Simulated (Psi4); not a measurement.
# NO2F (nitryl fluoride) at B3LYP/def2-SVP (sweep point 8)

What is the vertical singlet–triplet gap of NO2F (nitryl fluoride) at B3LYP/def2-SVP (sweep point 8)? Input form: a Python script.

The calculation is run with Psi4 1.11.

4 further runs of the same task are left out: 4 set aside as unsound or not needed.

### Step 1. The structure to begin with

The species is NO2F (4 atoms), meant as a singlet with charge 0. As SMILES, `O=[N+]([O-])F`. The coordinates come from a GFN2-xTB relaxation.

Bond lengths: O1–N2 1.145 Å, N2–O3 1.145 Å. Angles: O1–N2–O3 140.2°. A long bond or contact: N2–F4 1.545 Å.

### Step 2. The energy at B3LYP/def2-SVP (sweep point 8)

Input file calc.py:

```python
import psi4

psi4.set_memory('1600 MB')
psi4.set_num_threads(1)
psi4.core.set_output_file('fno2.out', False)

molecule = psi4.geometry("""
O      0.35666691     0.88051789     2.10829185
N      0.20732185    -0.18564669     0.23058438
O      0.89860257    -2.01098985    -0.70492454
F     -1.46259133     1.31611866    -1.63395169
units bohr
symmetry c1
""")

psi4.set_options({
    'puream': True,
    'scf_type': 'pk',
    'dft_radial_points': 250,
    'dft_spherical_points': 1202,
})

energy_value, wavefunction = psi4.energy('b3lyp/def2-SVP', molecule=molecule, return_wfn=True)
print('E =', round(energy_value, 9))
```

Started as:

```bash
$ python calc.py
```

fno2.out:

```text
=> Loading Basis Set <=

    Name: DEF2-SVP
    Role: ORBITAL
    Keyword: BASIS

         ---------------------------------------------------------
                                   SCF
                              RKS Reference
                        1 Threads,   1525 MiB Core
         ---------------------------------------------------------

  ==> Geometry <==

    Molecular point group: c1
    Full point group: C1

    Geometry (in Bohr), charge = 0, multiplicity = 1:

       Center              X                  Y                   Z               Mass
    ------------   -----------------  -----------------  -----------------  -----------------
         O            0.430612621357     0.814005515762     2.190869702501    15.994914619570
         N            0.281267561357    -0.252159064238     0.313162232501    14.003074004430
         O            0.972548281357    -2.077502224238    -0.622346687499    15.994914619570
         F           -1.388645618643     1.249606285762    -1.551373837499    18.998403162730

  Running in c1 symmetry.

  Rotational constants: A =      0.45431  B =      0.36800  C =      0.20331 [cm^-1]
  Rotational constants: A =  13619.92238  B =  11032.31638  C =   6095.15863 [MHz]
  Nuclear repulsion =  123.467880134202574

  Charge       = 0
  Multiplicity = 1
  Electrons    = 32
  Nalpha       = 16
  Nbeta        = 16

  ==> Algorithm <==

  SCF Algorithm Type is PK.
  DIIS enabled.
  MOM disabled.
  Fractional occupation disabled.
  Guess Type is SAD.
  Energy threshold   = 1.00e-06
  Density threshold  = 1.00e-06
  Integral threshold = 1.00e-12

  ==> Primary Basis <==

  Basis Set: DEF2-SVP
    Blend: DEF2-SVP
    Number of shells: 24
    Number of basis functions: 56
    Number of Cartesian functions: 60
    Spherical Harmonics?: true
    Max angular momentum: 2

  ==> DFT Potential <==

   => LibXC <=

    Version 7.1.2

   => Composite Functional: B3LYP <=

    B3LYP Hyb-GGA Exchange-Correlation Functional

    Deriv               =              1
    GGA                 =           TRUE
    Meta                =          FALSE

    Exchange Hybrid     =           TRUE
    MP2 Hybrid          =          FALSE

   => Exchange Functionals <=

    0.0800   Slater exchange
    0.7200         Becke 88

   => Exact (HF) Exchange <=

    0.2000               HF

   => Correlation Functionals <=

    0.1900   Vosko, Wilk & Nusair (VWN5_RPA)
    0.8100   Lee, Yang & Parr

   => LibXC Density Thresholds  <==

    XC_HYB_GGA_XC_B3LYP:  1.00E-15

   => Molecular Quadrature <=

    Radial Scheme          =       TREUTLER
    Pruning Scheme         =           NONE
    Nuclear Scheme         =       TREUTLER

    Blocking Scheme        =         OCTREE
    BS radius alpha        =              1
    Pruning alpha          =              1
    Radial Points          =            250
    Spherical Points       =           1202
    Total Points           =        1112564
    Total Blocks           =           7274
    Max Points             =            256
    Max Functions          =             55
    Weights Tolerance      =       1.00E-15

  ==> Integral Setup <==

  Using in-core PK algorithm.
   Calculation information:
      Number of atoms:                   4
      Number of AO shells:              24
      Number of primitives:             48
      Number of atomic orbitals:        60
      Number of basis functions:        56

      Integral cutoff                 1.00e-12
      Number of threads:                 1

  Performing in-core PK
  Using 2548812 doubles for integral storage.
  We computed 43738 shell quartets total.
  Whereas there are 45150 unique shell quartets.

  ==> DiskJK: Disk-Based J/K Matrices <==

    J tasked:                  Yes
    K tasked:                  Yes
    wK tasked:                  No
    Memory [MiB]:               75
    Schwarz Cutoff:          1E-12

  Cached 50.0% of DFT collocation blocks in 0.772 [GiB].

  Minimum eigenvalue in the overlap matrix is 3.9776980631E-03.
  Reciprocal condition number of the overlap matrix is 1.0377691985E-03.
    Using symmetric orthogonalization.

  ==> Pre-Iterations <==

  SCF Guess: Superposition of Atomic Densities via on-the-fly atomic UHF (no occupation information).

   -------------------------
    Irrep   Nso     Nmo
   -------------------------
     A         56      56
   -------------------------
    Total      56      56
   -------------------------

  ==> Iterations <==

                        Total Energy        Delta E     RMS |[F,P]|

   @RKS iter SAD:  -304.57467566637405   -3.04575e+02   0.00000e+00
   @RKS iter   1:  -304.47547693760987    9.91987e-02   1.28168e-02 DIIS/ADIIS
   @RKS iter   2:  -304.11801397228146    3.57463e-01   2.25822e-02 DIIS/ADIIS
   @RKS iter   3:  -304.64359167979700   -5.25578e-01   1.54360e-03 DIIS/ADIIS
   @RKS iter   4:  -304.64551600970680   -1.92433e-03   8.49320e-04 DIIS/ADIIS
   @RKS iter   5:  -304.64622227496631   -7.06265e-04   4.00865e-04 DIIS/ADIIS
   @RKS iter   6:  -304.64639659307932   -1.74318e-04   2.07930e-05 DIIS
   @RKS iter   7:  -304.64639704017509   -4.47096e-07   2.17303e-06 DIIS
   @RKS iter   8:  -304.64639702561135    1.45637e-08   4.28475e-06 DIIS
   @RKS iter   9:  -304.64639704796684   -2.23555e-08   2.63908e-07 DIIS
  Energy and wave function converged.

  ==> Post-Iterations <==

   Electrons on quadrature grid:
      Ntotal   =   31.9999999912 ; deviation = -8.846e-09

    Orbital Energies [Eh]
    ---------------------

    Doubly Occupied:

       1A    -24.689089     2A    -19.262808     3A    -19.262791
       4A    -14.674528     5A     -1.363489     6A     -1.205265
       7A     -1.141977     8A     -0.689448     9A     -0.648310
      10A     -0.633268    11A     -0.597138    12A     -0.436217
      13A     -0.408881    14A     -0.405265    15A     -0.397140
      16A     -0.367865

    Virtual:

      17A     -0.093869    18A     -0.053026    19A      0.214381
      20A      0.478876    21A      0.482954    22A      0.616612
      23A      0.682516    24A      0.716784    25A      0.816547
      26A      0.858136    27A      0.888846    28A      0.956430
      29A      0.960957    30A      0.966356    31A      1.168494
      32A      1.185388    33A      1.220875    34A      1.291411
      35A      1.414369    36A      1.565702    37A      1.700041
      38A      1.823264    39A      2.087295    40A      2.161470
      41A      2.394796    42A      2.504804    43A      2.515134
      44A      2.561943    45A      2.672568    46A      2.922972
      47A      3.070472    48A      3.073774    49A      3.085372
      50A      3.149953    51A      3.296952    52A      3.443967
      53A      3.493949    54A      3.507429    55A      3.620343
      56A      3.924590

    Final Occupation by Irrep:
              A
    DOCC [    16 ]
    NA   [    16 ]
    NB   [    16 ]

  @RKS Final Energy:  -304.64639704796684

   => Energetics <=

    Nuclear Repulsion Energy =            123.4678801342025736
    One-Electron Energy =                -663.8728284579600540
    Two-Electron Energy =                 263.6125724238946191
    DFT Exchange-Correlation Energy =     -27.8540211481039748
    Empirical Dispersion Energy =           0.0000000000000000
    VV10 Nonlocal Energy =                  0.0000000000000000
    Total Energy =                       -304.6463970479668433

Computation Completed

Properties will be evaluated at   0.000000,   0.000000,   0.000000 [a0]

Properties computed using the SCF density matrix

 Multipole Moments:

 ------------------------------------------------------------------------------------
     Multipole            Electronic (a.u.)      Nuclear  (a.u.)        Total (a.u.)
 ------------------------------------------------------------------------------------

 L = 1.  Multiply by 2.5417464519 to convert [e a0] to [Debye]
 Dipole X            :         -0.4408486            0.6963496            0.2555010
 Dipole Y            :          0.3972840           -0.6266305           -0.2293465
 Dipole Z            :         -0.4931667            0.7779552            0.2847885
 Magnitude           :                                                    0.4460774

 ------------------------------------------------------------------------------------

	total time  =         30 seconds =       0.50 minutes
```

On the terminal:

```text
E = -304.646397048
```

Run time: 33 s. Hardware: 1 thread of Intel Xeon Platinum 8259CL at 2.50GHz (Skylake/Cascade Lake), shared host; peak memory 1.1 GiB.

(Continued in part 2 of 2.)
